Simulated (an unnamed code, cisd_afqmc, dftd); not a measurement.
System: C3H5, charge 0, doublet. C3H5 (SMILES C1C[CH]1, doublet).
B3LYP-D3(BJ)/def2-TZVP minimum from the unnamed code:
```xyz
8

C      0.0011     0.8829    -0.0327
C      0.7658    -0.3607     0.0513
C     -0.7666    -0.3587     0.0522
H      0.0017     1.6893    -0.7486
H      1.2944    -0.7185    -0.8271
H      1.2504    -0.6199     0.9873
H     -1.2508    -0.6168     0.9889
H     -1.2972    -0.7153    -0.8255
```
Charge 0, spin multiplicity 2.

Property: enthalpy of formation at 298 K (by atomisation, with harmonic B3LYP-D3(BJ) thermal terms and the atoms' measured values of the G2/97 table; no spin-orbit terms), in kcal/mol. UHF or UKS for unpaired electrons; spin-orbit terms are left out. Correlated methods leave the cores frozen. Rows without X2C or -DK are non-relativistic. AFQMC is phaseless with a CISD trial state; ± is one standard error, without the phaseless bias. Outlying blocks are dropped, and bars are widened where a walk drifts. Over all cases where full CI ran beside it in this data, AFQMC minus full CI had a median of +0.1 mEh and passed +0.4 mEh in a tenth of the cases. CBS(X,Y): correlation extrapolated as X^-3, Hartree-Fock from the larger set. A bracket is a step between two methods taken in the basis named. The functionals are non-relativistic, so their misses hold any scalar relativity. Double hybrids freeze cores in their MP2 part. '+ core + X2C': CCSD(T) terms for core correlation (cc-pwCVTZ) and scalar relativity (cc-pVTZ-DK). Where a partner has so few electrons that a lower coupled-cluster level is exact, that level stands in.

| level | program | enthalpy of formation at 298 K (kcal/mol) | difference against the last row |
|---|---|---|---|
| PBE0-D3(BJ)/def2-TZVPD | unnamed code + dftd3 | 57.7 | -11.1 |
| B2PLYP/def2-TZVPD | unnamed code | 77.5 | 8.7 |
| B2GP-PLYP-D3(BJ)/def2-TZVPD | unnamed code + dftd3 | 77.9 | 9.1 |
| CCSD(T)/CBS(cc-pVTZ,cc-pVQZ) | unnamed code | 72.0 | 3.2 |
| CCSDT(Q)/cc-pVDZ | unnamed code | 123.7 | 54.9 |
| AFQMC/CISD/cc-pVDZ | cisd_afqmc | 123.7 ± 0.4 | 54.9 |
| CCSD(T)/CBS(cc-pVTZ,cc-pVQZ) + [AFQMC/CISD - CCSD(T)]/cc-pVDZ + core + X2C | unnamed code + cisd_afqmc | 68.7 ± 0.4 | -0.1 |
| CCSD(T)/CBS(cc-pVTZ,cc-pVQZ) + [CCSDT(Q) - CCSD(T)]/cc-pVDZ + core + X2C | unnamed code | 68.8 | 0.0 |
